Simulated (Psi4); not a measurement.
**C4H8 (SMILES C=CCC) at MP2/6-31G(d) (spherical functions)**

What is the vertical singlet–triplet gap of C4H8 at MP2/6-31G* (spherical functions)? 

The calculation is run with Psi4 1.11.

2 further runs of the same task are left out: 2 set aside as unsound or not needed.

### 1 The system as given

C4H8: 12 atoms, total charge 0, spin state singlet. As SMILES, `C=CCC`. The coordinates come from a PBE0-D4/def2-TZVP relaxation. This is one conformer, not always the lowest.

Bond lengths: C1–C2 1.325 Å, C2–C3 1.492 Å, C3–C4 1.525 Å, C1–H5 1.086 Å, C1–H6 1.084 Å, C2–H7 1.090 Å, C3–H8 1.094 Å, C3–H9 1.097 Å, C4–H10 1.093 Å, C4–H11 1.092 Å, C4–H12 1.092 Å. Some angles: C1–C2–C3 125.3°, C2–C3–C4 112.5°, C1–C2–H7 118.9°, C3–C2–H7 115.8°, C2–C1–H5 121.3°, C2–C1–H6 121.7°, C2–C3–H8 109.5°, C2–C3–H9 109.0°, C4–C3–H8 110.2°, C4–C3–H9 108.9°.

### 2 The energy at MP2/6-31G(d) (spherical functions)

Input file input.json:

```json
{
 "schema_name": "qcschema_input",
 "schema_version": 1,
 "molecule": {
  "schema_name": "qcschema_molecule",
  "schema_version": 2,
  "symbols": ["C", "C", "C", "C", "H", "H", "H", "H", "H", "H", "H", "H"],
  "geometry": [-0.19426385, 3.59992827, 1.05975841, 0.61926325, 1.68128933, -0.32937926, -0.84281785, -0.66612846, -0.87966751, 0.48792729, -3.03905755, 0.06840809, -2.06528168, 3.58896786, 1.90314318, 0.96924053, 5.25022609, 1.4027437, 2.51333575, 1.7670829, -1.13326876, -2.72555199, -0.51929674, -0.03703863, -1.12060759, -0.82562134, -2.92794166, 2.36820478, -3.22122715, -0.76817367, 0.71847387, -2.98387755, 2.1189499, -0.58260256, -4.73697648, -0.41347208],
  "molecular_charge": 0,
  "molecular_multiplicity": 1,
  "fix_symmetry": "c1",
  "fix_com": true,
  "fix_orientation": true
 },
 "driver": "energy",
 "model": {
  "method": "mp2",
  "basis": "6-31G*"
 },
 "keywords": {
  "reference": "rhf",
  "puream": true,
  "e_convergence": 1e-09,
  "d_convergence": 1e-08,
  "scf_type": "pk",
  "num_frozen_docc": 4,
  "mp2_type": "conv"
 }
}
```

Started as:

```bash
psi4 --qcschema input.json -n 1 --memory 1600MB
```

stdout, cut to the lines that bear on the results:

```text
[...]
  Running in c1 symmetry.
[...]
  Nuclear repulsion =  117.580101145609092
[...]
  Multiplicity = 1
[...]
  Nalpha       = 16
  Nbeta        = 16
[...]
    Number of basis functions: 72
[...]
   @RHF iter   1:  -156.00861681686007   -7.83187e-01   5.14085e-03 ADIIS/DIIS
[...]
   @RHF iter  11:  -156.10479761761908   -8.75389e-12   7.53623e-09 DIIS
[...]
    Orbital Energies [Eh]
    ---------------------
    Doubly Occupied:
       1A    -11.225262     2A    -11.220551     3A    -11.213090
       4A    -11.211337     5A     -1.079399     6A     -0.986965
       7A     -0.853409     8A     -0.751181     9A     -0.640002
      10A     -0.604255    11A     -0.583263    12A     -0.531970
      13A     -0.516676    14A     -0.483555    15A     -0.472296
      16A     -0.354835
[...]
  @RHF Final Energy:  -156.10479761761908
   => Energetics <=
    Nuclear Repulsion Energy =            117.5801011456090919
    One-Electron Energy =                -441.9137066818016706
    Two-Electron Energy =                 168.2288079185734944
    Total Energy =                       -156.1047976176190843
[...]
 Multipole Moments:
 ------------------------------------------------------------------------------------
     Multipole            Electronic (a.u.)      Nuclear  (a.u.)        Total (a.u.)
 ------------------------------------------------------------------------------------
 L = 1.  Multiply by 2.5417464519 to convert [e a0] to [Debye]
 Dipole X            :         -0.4924866            0.4958642            0.0033776
 Dipole Y            :         -7.8803878            7.7754671           -0.1049207
 Dipole Z            :          0.2887768           -0.3403396           -0.0515629
 Magnitude           :                                                    0.1169551
[...]
	SCS-MP2 Total Energy (a.u.)        :  -156.61412517160818
	SOS-MP2 Total Energy (a.u.)        :  -156.61348026747058
	SCSN-MP2 Total Energy (a.u.)       :  -156.31480612617455
[...]
	SOS-PI-MP2 Total Energy (a.u.)     :  -156.65260970207456
[...]
	MP2 Total Energy (a.u.)            :  -156.61541497988341
[...]
```

The result, in JSON:

```text
{
 "driver": "energy",
 "model": {
  "method": "mp2",
  "basis": "6-31G*"
 },
 "success": true,
 "return_result": -156.6154149798834,
 "properties": {
  "calcinfo_nbasis": 72,
  "calcinfo_nmo": 72,
  "calcinfo_nalpha": 16,
  "calcinfo_nbeta": 16,
  "calcinfo_natom": 12,
  "nuclear_repulsion_energy": 117.58010114560909,
  "return_energy": -156.6154149798834,
  "scf_one_electron_energy": -441.91370668180167,
  "scf_two_electron_energy": 168.2288079185735,
  "scf_dipole_moment": [0.003377596508581826, -0.10492067804969452, -0.051562857687982744],
  "scf_total_energy": -156.10479761761908,
  "scf_iterations": 11,
  "mp2_same_spin_correlation_energy": -0.11932301622470305,
  "mp2_opposite_spin_correlation_energy": -0.3912943460396149,
  "mp2_singles_energy": 0.0,
  "mp2_doubles_energy": -0.510617362264318,
  "mp2_correlation_energy": -0.5106173622643269,
  "mp2_total_energy": -156.6154149798834
 }
}
```

Wall time 4.8 s (1 thread of Intel Xeon Platinum 8375C at 2.90GHz (Ice Lake), shared host); peak memory 0.3 GiB.

### 3 The triplet

Input file run.py:

```python
import numpy as np
from ase.calculators.psi4 import Psi4
from ase import Atoms

a = Atoms(['C', 'C', 'C', 'C', 'H', 'H', 'H', 'H', 'H', 'H', 'H', 'H'], positions=[
    [-0.102800, 1.905000, 0.560800],
    [0.327700, 0.889700, -0.174300],
    [-0.446000, -0.352500, -0.465500],
    [0.258200, -1.608200, 0.036200],
    [-1.092900, 1.899200, 1.007100],
    [0.512900, 2.778300, 0.742300],
    [1.330000, 0.935100, -0.599700],
    [-1.442300, -0.274800, -0.019600],
    [-0.593000, -0.436900, -1.549400],
    [1.253200, -1.704600, -0.406500],
    [0.380200, -1.579000, 1.121300],
    [-0.308300, -2.506700, -0.218800],
])
calc = Psi4(atoms=a, method='mp2', basis='6-31G*', memory='1600MB', num_threads=1, charge=0, multiplicity=3, label='calc', reference='uhf')
calc.psi4.set_options({'puream': True, 'e_convergence': 1e-09, 'd_convergence': 1e-08, 'scf_type': 'pk', 'num_frozen_docc': 4, 'mp2_type': 'conv', 'maxiter': 200})
a.calc = calc

print(f'energy: {a.get_potential_energy():.6f} eV')
```

Started as:

```bash
python run.py
```

calc.dat, cut to the lines that bear on the results:

```text
[...]
  Running in c1 symmetry.
[...]
  Nuclear repulsion =  117.580101092831953
[...]
  Multiplicity = 3
[...]
  Nalpha       = 17
  Nbeta        = 15
[...]
    Number of basis functions: 72
[...]
   @UHF iter   1:  -155.82665813719805   -6.01229e-01   5.41896e-03 ADIIS/DIIS
[...]
   @UHF iter  15:  -155.97463412303969   -3.24007e-12   7.61636e-09 DIIS
[...]
   @S^2 Observed:                2.021277938E+00
[...]
    Orbital Energies [Eh]
    ---------------------
    Alpha Occupied:
       1A    -11.216176     2A    -11.213513     3A    -11.209016
       4A    -11.207974     5A     -1.113513     6A     -1.007832
       7A     -0.864195     8A     -0.773902     9A     -0.649502
      10A     -0.609941    11A     -0.596040    12A     -0.546351
      13A     -0.529269    14A     -0.487739    15A     -0.473972
      16A     -0.470236    17A     -0.222015
    Alpha Virtual:
      18A      0.246861    19A      0.269223    20A      0.275106
      21A      0.308049    22A      0.331282    23A      0.331671
      24A      0.333479    25A      0.351850    26A      0.404425
[...]
  @UHF Final Energy:  -155.97463412303969
   => Energetics <=
    Nuclear Repulsion Energy =            117.5801010928319528
    One-Electron Energy =                -441.7807276101141269
    Two-Electron Energy =                 168.2259923942424678
    Total Energy =                       -155.9746341230396922
  UHF NO Occupations:
  HONO-2 :   15  A 1.9955417
  HONO-1 :   16  A 1.0000000
[...]
 Multipole Moments:
 ------------------------------------------------------------------------------------
     Multipole            Electronic (a.u.)      Nuclear  (a.u.)        Total (a.u.)
 ------------------------------------------------------------------------------------
 L = 1.  Multiply by 2.5417464519 to convert [e a0] to [Debye]
 Dipole X            :          0.0311291           -0.0276111            0.0035180
 Dipole Y            :          2.0386168           -2.0526920           -0.0140752
 Dipole Z            :         -0.1486544            0.1302698           -0.0183846
 Magnitude           :                                                    0.0234197
[...]
	SCS-MP2 Total Energy (a.u.)        :  -156.43849593890383
	SOS-MP2 Total Energy (a.u.)        :  -156.43771978254398
	SCSN-MP2 Total Energy (a.u.)       :  -156.16681625032601
[...]
	SOS-PI-MP2 Total Energy (a.u.)     :  -156.47334175635200
[...]
	MP2 Total Energy (a.u.)            :  -156.44004825162349
[...]
```

On the terminal:

```text
energy: -4256.950543 eV
```

It took 6.9 s on 1 thread of Intel Xeon Platinum 8375C at 2.90GHz (Ice Lake), shared host; peak memory 0.32 GiB.

### 4 Summary of results

Level: MP2/6-31G* (spherical functions), 4 core orbitals frozen.

| quantity | value |
| --- | --- |
| singlet: total energy | -156.61541 Eh |
| singlet: HOMO energy (Hartree–Fock orbitals) | -9.66 eV |
| singlet: LUMO energy (Hartree–Fock orbitals) | 5.07 eV |
| singlet: HOMO–LUMO gap (Hartree–Fock orbitals) | 14.73 eV |
| singlet: correlation energy (4 core orbitals frozen) | -510.6 mEh |
| triplet: total energy | -156.44005 Eh |
| triplet: HOMO energy (Hartree–Fock orbitals) (highest over α and β) | -6.04 eV |
| triplet: LUMO energy (Hartree–Fock orbitals) (lowest over α and β) | 1.84 eV |
| triplet: correlation energy (4 core orbitals frozen) | -465.4 mEh |
| triplet: ⟨S²⟩ of the reference determinant | 2.021 |
| vertical energy of the triplet above the singlet | 4.772 eV |

What this shows: At this shape the triplet lies 4.77 eV (460 kJ/mol) above the singlet.
